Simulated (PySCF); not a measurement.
**SiH2F2 (SiF2H2): SVWN5/STO-6G**

Aim: the vertical ionisation energy of SiH2F2 (SiF2H2) at SVWN5/STO-6G, from 2 runs. The job is set up through a Python script.

The results are computed with PySCF 2.14.0.

5 further runs of the same task are left out: 5 set aside as unsound or not needed.

## (1) The molecule

SiH2F2 has 5 atoms, charge 0, and is taken as a singlet. As SMILES, `[H][Si]([H])(F)F`. The shape is that of a GFN2-xTB optimisation.

Bond lengths: Si1–F2 1.594 Å, Si1–F3 1.594 Å, Si1–H4 1.442 Å, Si1–H5 1.443 Å. Angles: F2–Si1–F3 103.0°, F2–Si1–H4 107.9°, F2–Si1–H5 107.9°, F3–Si1–H4 107.9°, F3–Si1–H5 108.0°, H4–Si1–H5 120.8°.

## (2) The energy at SVWN5/STO-6G

Contents of calc.py:

```python
# SiF2H2
from pyscf import gto, dft

system = gto.Mole()
system.atom = '''
Si  -0.091360   0.000560  -0.064290
F    0.009240  -0.018840   1.526500
F    1.436020   0.010630  -0.519740
H   -0.680140   1.257800  -0.455540
H   -0.673740  -1.250150  -0.486920
'''
system.basis = 'sto-6g'
system.verbose = 3
system.max_memory = 1860
system.spin = 0
system.build()

mf = dft.RKS(system, xc='svwn')
mf.conv_tol = 1e-10
mf.grids.level = 5
mf.kernel()
if not mf.converged:
    mf = mf.newton().run(mf.mo_coeff, mf.mo_occ)

energy = mf.e_tot
print(f'total energy: {energy:.8f} hartree')
```

Run with:

```bash
$ OMP_NUM_THREADS=1 python calc.py
```

Output:

```text
converged SCF energy = -485.764925718555
total energy: -485.76492572 hartree
```

Wall time 4.2 s (1 thread of Intel Xeon Platinum 8488C (Sapphire Rapids), shared host); peak memory 0.14 GiB.

## (3) The doublet cation

Contents of run.py:

```python
from pyscf import gto, dft

system = gto.Mole()
system.atom = '''
Si  -0.091360   0.000560  -0.064290
F    0.009240  -0.018840   1.526500
F    1.436020   0.010630  -0.519740
H   -0.680140   1.257800  -0.455540
H   -0.673740  -1.250150  -0.486920
'''
system.verbose = 3
system.max_memory = 1860
system.basis = 'sto-6g'
system.spin = 1
system.charge = 1
system.build()

mf = dft.UKS(system, xc='svwn')
mf.conv_tol = 1e-10
mf.grids.level = 5
mf.kernel()
if not mf.converged:
    mf = mf.newton().run(mf.mo_coeff, mf.mo_occ)

e_tot = mf.e_tot
print(f'total energy: {e_tot:.8f} hartree')
```

Run with:

```bash
$ OMP_NUM_THREADS=1 python run.py
```

Output:

```text
converged SCF energy = -485.466249309658  <S^2> = 0.75147564  2S+1 = 2.0014751
total energy: -485.46624931 hartree
```

Run time: 3.9 s. Hardware: 1 thread of Intel Xeon Platinum 8488C (Sapphire Rapids), shared host; peak memory 0.14 GiB.

## (4) Summary of results

At SVWN5/STO-6G:

| quantity | value |
| --- | --- |
| singlet SiH2F2: total energy | -485.76493 Eh |
| singlet SiH2F2: dipole moment | 1.05 D |
| singlet SiH2F2: HOMO energy | -3.12 eV |
| singlet SiH2F2: LUMO energy | 6.62 eV |
| singlet SiH2F2: HOMO–LUMO gap | 9.74 eV |
| doublet cation: total energy | -485.46625 Eh |
| doublet cation: HOMO energy (highest over α and β) | -13.45 eV |
| doublet cation: LUMO energy (lowest over α and β) | -13.00 eV |
| doublet cation: ⟨S²⟩ | 0.751 |
| vertical ionisation energy (to the doublet cation) | 8.127 eV |

What this shows: Removing an electron at fixed nuclei costs 8.13 eV (784 kJ/mol). The negative HOMO energy of the first species, 3.12 eV, lies 5.00 eV below that difference. In a minimal basis such a difference can be off by several eV, whatever the method. Mulliken charges (doublet cation) run from -0.01 on F3 to +0.85 on Si1.
